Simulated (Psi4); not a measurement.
# UCCSD(T)/pcSseg-1 run of CH3 (SMILES [CH3])

We compute the energy of CH3. 

Program for the calculation: Psi4 1.11.

## 1. The molecule

The species is CH3 (4 atoms), typed as a doublet with charge 0. SMILES: `[CH3]`. The shape is that of a PBE0-D4/def2-TZVP optimisation.

Bond lengths: C1–H2 1.080 Å, C1–H3 1.080 Å, C1–H4 1.080 Å. Angles: H2–C1–H3 120.0°, H2–C1–H4 120.0°, H3–C1–H4 120.0°.

## 2. The energy at UCCSD(T)/pcSseg-1

The input, input.inp:

```
memory 1.6 GB

molecule {
  0 2
  C
  H 1 1.080067
  H 1 1.08008 2 119.99905
  H 1 1.080088 2 120.00322 3 179.99526
  no_reorient
  no_com
}

set {
  reference   uhf
  scf_type    pk
  freeze_core true
}

energy("ccsd(t)/pcSseg-1")
```

On the command line:

```
$ psi4 input.inp input.out -n 1
```

input.out:

```text
Psi4 1.11 release

   => Loading Basis Set <=

    Name: PCSSEG-1
    Role: ORBITAL
    Keyword: BASIS

         ---------------------------------------------------------
                                   SCF
                              UHF Reference
                        1 Threads,   1525 MiB Core
         ---------------------------------------------------------

  ==> Geometry <==

    Molecular point group: c1
    Full point group: C1

    Geometry (in Angstrom), charge = 0, multiplicity = 2:

[... 84 lines left out ...]
                        Total Energy        Delta E     RMS |[F,P]|
[... 7 lines left out ...]
   @UHF iter   6:   -39.55521337652984   -9.62608e-06   9.99844e-06 DIIS
[... 9 lines left out ...]
   @S^2 Expected:                7.500000000E-01
[... 46 lines left out ...]
    One-Electron Energy =                 -71.5311580985123783
[... 134 lines left out ...]
	Frozen core energy     =    -35.28536823195586
[... 31 lines left out ...]
	Two-electron energy          =      9.45988158651368
[... 117 lines left out ...]
    Singles MP2 correlation energy            =   -0.000000000000000
[... 7 lines left out ...]
      * CCSD total energy                     =  -39.706035655051863
[... 7 lines left out ...]
    Wave function   =    CCSD_T
    Reference wfn   =      UHF

    Nuclear Rep. energy (wfn)                =    9.667587327768869
    SCF energy          (wfn)                =  -39.555213573441151
    Reference energy    (file100)            =  -39.555213573441193
    CCSD energy         (file100)            =   -0.150822081610673
    Total CCSD energy   (file100)            =  -39.706035655051863

    Number of ijk index combinations:
    Spin Case AAA:                                   4
    Spin Case BBB:                                   1
    Spin Case AAB:                                  18
    Spin Case ABB:                                  12
    AAA (T) energy                             =   -0.000089595818292
    BBB (T) energy                             =   -0.000010539739559
    AAB (T) energy                             =   -0.001871532661169
    ABB (T) energy                             =   -0.000998073855866
    (T) energy                                   =   -0.002969742074886
      * CCSD(T) total energy                     =  -39.709005397126752

    Psi4 run time: 0:00:03.46
```

It took 4.8 s on 1 thread of Intel Xeon 6975P-C (Granite Rapids), shared host; peak memory 0.2 GiB.

## 3. Results

At UCCSD(T)/pcSseg-1, 1 core orbital frozen:

| quantity | value |
| --- | --- |
| total energy | -39.70901 Eh |
| HOMO energy (Hartree–Fock orbitals) (highest over α and β) | -10.43 eV |
| LUMO energy (Hartree–Fock orbitals) (lowest over α and β) | 3.48 eV |
| correlation energy (1 core orbital frozen) | -153.8 mEh |
| (T) correction | -2.97 mEh |
| ⟨S²⟩ | 0.760 |
| T1 diagnostic | 0.010 |

What this shows: The triples make up 1.9 % of the correlation energy.
